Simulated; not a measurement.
The input, for the program:

```yaml
crystal:
  periodic: [false, false, false]
  atoms:
    - {symbol: N, position_ang: [0.000000, 0.000000, 0.000000]}
    - {symbol: O, position_ang: [0.000000, 0.000000, 3.342000]}
basis:
  gaussian: {orbitals: "6-31++G**", fitting: {mean_field: def2-universal-jkfit}}
total_charge: 1
magnetization: {spin_polarized: false, initial_magnetization: 2}
correlation: {method: afqmc, electrons: valence}
scf: {lower_state_search: full}
```

```sh
$ dft run in.yaml --threads 1 --pin off --events-out ev --progress --plain --max-ram 2393MiB
```

(1) One thing in this input was set wrong on purpose, beside settings that are merely unusual. What is the gravest fault, and what does the program do?

Answers

(1) A method name that the input doesn't accept. How the run ends: refused.
```
Error: YAML parse error: error: line 10 column 23: unknown variant `afqmc`, expected one of mp2, rpa, ccsd, ccsd_t, bccd, bccd_t, ccsdt, ccsdt_q, ccsdt_q_b, ccsdtq, fci, sc_nevpt2, fic_nevpt4_sd, fic_mrcisd_q, fic_mrcisd_q_relaxed
  --> <input>:10:23
   |
 8 | total_charge: 1
 9 | magnetization: {spin_polarized: false, initial_magnetization: 2}
10 | correlation: {method: afqmc, electrons: valence}
   |                       ^ unknown variant `afqmc`, expected one of mp2, rpa, ccsd, ccsd_t, bccd, bccd_t, ccsdt, ccsdt_q, ccsdt_q_b, ccsdtq, fci, sc_nevpt2, fic_nevpt4_sd, fic_mrcisd_q, fic_mrcisd_q_relaxed
11 | scf: {lower_state_search: full}
   |
```

The CCSD(T)/6-31++G** run behind this (2 atoms in its input) lasted 0.03 s of wall time on one thread of AMD EPYC 7B13. The host was shared with other jobs. The program was a development build.
